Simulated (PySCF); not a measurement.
Molecule: SMILES Cn1cccc1, C₅H₇N.

Numbering as in the mapped SMILES `[CH3:1][n:2]1[cH:3][cH:4][cH:5][cH:6]1`. Each H is labelled by its parent atom.

Geometry PBE0-D3(BJ)/def2-SVP throughout; GIAO in PySCF 2.14, gas phase, one conformer, non-relativistic; equivalent atoms averaged; basis pcSseg-1.

For orientation, LC-wPBE gives these shifts δ (against TMS, NH3 at the same level): C3/C6 130.2, C4/C5 119.1, C1 35.6, N2 171.1, H(C3)/H(C6) 6.58, H(C4)/H(C5) 6.34, H(C1) 3.39 ppm.

A run gave: C3/C6 127.9, C4/C5 116.4, C1 35.4, N2 174.5, H(C3)/H(C6) 6.55, H(C4)/H(C5) 6.25, H(C1) 3.48 ppm (shifts δ (against TMS, NH3 at the same level)).

Question: Which functional was used in that run?
A. KT2
B. HF
C. BHandHLYP
D. B97-2

Answer: C. C4/C5 tells them apart best: BHandHLYP gives 116.4, B97-2 gives 111.9, HF gives 114.9, KT2 gives 105.3 ppm.

Timing: 4 timed runs behind this (inputs of 13 atoms) needed 4.5 to 18 s of wall time each, on one thread of Arm Neoverse V1 (where recorded). Some hosts were shared with other jobs.
